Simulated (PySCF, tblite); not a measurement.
Isomers of [C3H6O]+ (charge +1 and doublet state), one GFN2-xTB conformer each. Single-point energies are computed at B3LYP/pcH-1 (PySCF, gas phase, no added dispersion term), electronic only. GFN2-xTB treats the open shell by occupation alone, and not every SCF solution was tested for stability.

Task: Rank them by B3LYP/pcH-1 energy, lowest first (kcal/mol).
A. `[CH2+:1][CH:2][CH2:3][OH:4]` (charge +1 and doublet state) with H–C1–C2–C3 1° and -179°, C1–C2–C3–O4 179°, C2–C3–O4–H 1°
B. `CC(C)=[O+]` [radical]

Result: B (0.0), A (17.3).

As drawn, the higher has an O–H bond, which the lower lacks. GFN2-xTB itself gives, in the same order: 0.0, 11.3. Both levels put the same isomer lowest.

Task: What happens when harmonic zero-point energies from GFN2-xTB frequencies are added?

Result: 
| SMILES | ZPE (kcal/mol) | electronic (kcal/mol) | with ZPE (kcal/mol) |
| --- | --- | --- | --- |
| CC(C)=[O+] | 49.5 | 0.0 | 0.0 |
| [CH2+][CH]CO | 48.6 | 17.3 | 16.4 |

The zero-point energies span 0.9 kcal/mol. The order is unchanged.

Wall-clock times with 10 atoms in the input: PySCF (2 runs), 13 to 16 s each. They ran on one thread of Arm Neoverse V1. The times give a sense of scale. The hosts were shared with other jobs.
